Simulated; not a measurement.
# How the Voigt–Reuss–Hill bulk modulus of black phosphorus moves with the method

No measured value is used here.

Task: Put these levels in order of the Voigt–Reuss–Hill bulk modulus that they give for black phosphorus, smallest first: HSE06, HSE06-D3(BJ), PBE, r²SCAN.

Result: PBE (19.7 GPa), HSE06 (23.3 GPa), r²SCAN (28.7 GPa), HSE06-D3(BJ) (43.5 GPa)

Unless a cell is named, each level is at its own relaxed cell (PBE 21.35, r²SCAN 20.70, HSE06 20.84, HSE06-D3(BJ) 17.51 Å³/atom).

HSE06, r²SCAN, PBE: the cell comes from a level without a dispersion term, which matters for the spacing of layers, chains or molecules. HSE06-D3(BJ): the dispersion coefficients are held fixed in the derivatives. At its much smaller cell the run met metallic states on the way, while the occupations were held fixed as for an insulator, so its value is less certain than the others. Each level is taken at its own relaxed cell. Cutoffs and k meshes differ between the levels. The program's density-functional and Hartree–Fock values are scalar-relativistic unless marked +SOC, with PAW data made under PBE.
